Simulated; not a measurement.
We consider zinc-blende AlAs, described by r²SCAN (PAW).

Numerical settings: plane-wave cutoff 560 eV, 10×10×10 k mesh, Fermi–Dirac smearing 0.01 eV, scalar-relativistic PAW data made under PBE.

Response to compression and expansion:

```csv
V (Å³/atom),P (GPa),direct gap at Γ (eV),smallest gap on the k mesh (eV)
21.508,5.35,3.169,1.716
21.965,3.38,2.984,1.752
22.423,1.60,2.805,1.784
22.880,0.00,2.631,1.815
23.338,-1.44,2.463,1.844
23.796,-2.74,2.300,1.870
24.253,-3.90,2.142,1.895
```

The fundamental gap (1.82 eV at the equilibrium volume, with added k points) lies elsewhere than Γ–Γ.

Spin–orbit coupling is not included.

The program is a quantum-chemistry and plane-wave code.
